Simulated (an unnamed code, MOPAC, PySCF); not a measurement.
Species: S₂, charge 0, multiplicity 3. SMILES: S=S
Geometry from a B3LYP-D3(BJ)/def2-TZVP (unnamed code) optimisation:
```
S
S 1 1.9037
```
Charge 0, spin multiplicity 3.

Wanted: vertical ionisation energy to the doublet, in eV. Set-up: non-relativistic; 6-31G* and kin with 6d, 5d where marked; each state is the SCF solution reached for its charge and spin; open shells spin-unrestricted; spin-orbit terms left out. First-principles rows: single points at B3LYP-D3(BJ) geometries (unnamed code).

```json
[
 {"species": "charge 1, doublet", "coefficient": "+1", "E at B3LYP/6-31G* (unnamed code), Eh": "-796.00510", "E at M06-2X/def2-TZVPD (PySCF), Eh": "-795.99908"},
 {"species": "charge 0, triplet", "coefficient": "-1", "E at B3LYP/6-31G* (unnamed code), Eh": "-796.36258", "E at M06-2X/def2-TZVPD (PySCF), Eh": "-796.35638"}
]
```

Measured values: CCCBDB table in ASE; they hold spin-orbit and core effects.  Value to compare with, the measured value: 9.55 eV. 1 Eh = 27.2114 eV.

**Question.** Work the quantity out at each level, and compare with the measured value.

**Answer.** 
- B3LYP/6-31G*: the sum of coefficient times E is 0.35748 Eh, or 9.728 eV. Result: 9.73 eV. Its error against the measured value is 0.18 eV.
- M06-2X/def2-TZVPD: the sum of coefficient times E is 0.35730 Eh, or 9.723 eV. Result: 9.72 eV. Its error against the measured value is 0.17 eV.
